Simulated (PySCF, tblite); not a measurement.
**Complex of phosphorus trifluoride and bromide**

A gas-phase complex of phosphorus trifluoride and bromide; charge -1, singlet. The structure comes from a short search (6 tight-binding starts) and was relaxed by PBE0-D3(BJ)/def2-SVPD; another way of binding may lie lower. Frequencies by PBE0-D3(BJ)/def2-SVPD show no clear imaginary mode.

Parts: 1 = phosphorus trifluoride (FP(F)F), atoms 1–4; 2 = bromide ([Br-]), atoms 5, charge -1.

Coordinates in Å:
```
F1     -0.068    1.163   -0.338
P2     -0.052    0.251    1.085
F3      1.309   -0.510    0.623
F4     -1.111   -0.810    0.457
Br5    -0.018   -1.388    3.381
```

Contacts between parts, classed by geometry: P2···Br5 2.821 Å (short pnictogen bond, 177°).

Deforming the relaxed parts to their shape here costs 7.0 kcal/mol, which the interaction energies leave out.

Interaction energies are complex less parts, with the parts frozen as they stand in it; counterpoise-corrected, in kcal/mol (PySCF).

Give the interaction energy at each level run.


| level | interaction | superposition error removed |
| --- | --- | --- |
| wB97M-D3(BJ)/def2-TZVPD | -18.25 | -0.19 |
| PBE0-D3(BJ)/def2-TZVPD | -21.52 | -0.21 |

What holds them together? Decompose the wB97M-D3(BJ)/def2-TZVPD energy: frozen parts, their antisymmetrised product, then relaxation.

electrostatic -41.6, Pauli repulsion +50.9, orbital relaxation -26.4, dispersion correction -1.2 kcal/mol, which sum to the value before the counterpoise correction; the Pauli term holds the exchange-correlation of the frozen density too. Of the attraction, 60 % is electrostatic, 38 % is orbital relaxation, 2 % is dispersion correction.

The parts were also relaxed and run alone, at the levels used for the complex: shieldings by PBE0/aug-pcSseg-2; core levels by delta-SCF with SCAN, aug-pcX-2 on the ionised atom and aug-pcseg-1 elsewhere, spin-free X2C (2p3/2 is the spin-free 2p value less a third of a first-order spin-orbit splitting).

How do these values change when the complex forms?


```csv
property,alone,in the complex,change
F1–P2 bond (Å),1.607,1.690,+0.082
shielding of P2 (ppm),169.5,183.0,+13.5
shielding of Br5 (ppm),3127.3,2369.5,-757.8
shielding of F1 (ppm),191.0,197.9,+6.9
F1 1s core level (eV),693.77,687.45,-6.32
P2 2p3/2 core level (eV),141.90,135.85,-6.05
F3 1s core level (eV),693.77,688.33,-5.44
```

What are the binding energy from relaxed parts (wB97M-D3(BJ)/def2-TZVPD), and ΔH and ΔG of association at 298.15 K and 1 atm?

-11.28 kcal/mol, -11.15 with zero-point energy; ΔH -11.3 and ΔG -4.6 kcal/mol, from harmonic vibrations by PBE0-D3(BJ)/def2-SVPD with low modes damped.

Shieldings and excitations lack spin-orbit coupling, which matters at and next to atoms heavier than Zn.

Cost: on one thread of Arm Neoverse V2, PBE0/aug-pcSseg-2 NMR shielding in PySCF, 49 s. The hosts were shared with other jobs, which can slow a run.
